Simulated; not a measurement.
Chalcopyrite CuGaS2 was calculated with BLYP (plane waves, PAW).

Settings: plane-wave cutoff 520 eV, 10×10×10 k mesh, Fermi–Dirac smearing 0.01 eV, no spin polarisation, scalar-relativistic PAW data made under PBE.

On both sides of the equilibrium volume: at 19.974 Å³/atom the pressure is 1.33 GPa and the direct gap at Γ 0.452 eV; at 20.790 Å³/atom they are -1.16 GPa and 0.275 eV. The fitted bulk modulus is 62.1 GPa.

Question: Work out the volume deformation potential of this gap and its pressure coefficient, in two ways.

Answer: a_V = dE_g/d ln V = (0.275 − 0.452)/ln(20.790/19.974) = -4.42 eV. Since dP = −B d ln V, dE_g/dP = −a_V/B = 71 meV/GPa. Straight from the pressures: (0.452 − 0.275)/(1.33 − (-1.16)) = 71 meV/GPa. At this level and over this range the gap at Γ widens under pressure.

Spin–orbit coupling is not included.

Note: the bulk modulus comes from volumes at which shape and atoms were relaxed.
